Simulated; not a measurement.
A run for the program: R-CCSD(T)/aug-cc-pVTZ on CH3F (SMILES CF).

Input:
```yaml
crystal:
  periodic: [false, false, false]
  atoms:
    - {symbol: C, position_ang: [0.21351775, -0.16382201, 0.47183912]}
    - {symbol: F, position_ang: [0.64902935, -1.24725251, 1.26612368]}
    - {symbol: H, position_ang: [-0.54645090, -0.54101360, -0.21009106]}
    - {symbol: H, position_ang: [-0.19081087, 0.59437511, 1.13834234]}
    - {symbol: H, position_ang: [1.07625775, 0.20849371, -0.07768059]}
basis:
  gaussian:
    orbitals: aug-cc-pVTZ
magnetization: {spin_polarized: false}
correlation: {method: ccsd_t, electrons: outside_noble_gas}
scf: {lower_state_search: off}
```

The head of its log:

```
WARN dft: RAYON_NUM_THREADS=1 ignored (pool sized by the plan → 1); use --threads N
Functional definition: HF
these checks for a lower state are left out or cut short: stability, starts, cluster_reference, orbital_swaps, neighbouring_geometries, increment
integrals: 0.44 GiB planned
928 factors; integrals over basis functions are off by at most 6.9e-4 eV
mean field: 0.32 GiB planned
mean field evaluation 1: about -3784.0125 eV, gradient 2.2e1 eV
mean field evaluation 2: about -3784.0126 eV, gradient 2.2e1 eV
mean field evaluation 4: about -3784.9828 eV, gradient 2.5e0 eV
mean field evaluation 8: about -3784.9974 eV, gradient 4.4e-5 eV
mean field -3784.99741428 eV, -139.0960894113 hartree, gradient 1.7e-6 eV, S^2 0.000000; 0 other end points of the search recorded, 0 dependent functions left out
2 core orbitals not correlated
reference -3784.99741428 eV, -139.0960894113 hartree; 7, 7 occupied and 152, 152 virtual orbitals, 928 factors
```

Task: What total energy does the run end on?

Result: -139.5709 hartree (reference determinant -139.0961, T1 diagnostic 0.011).
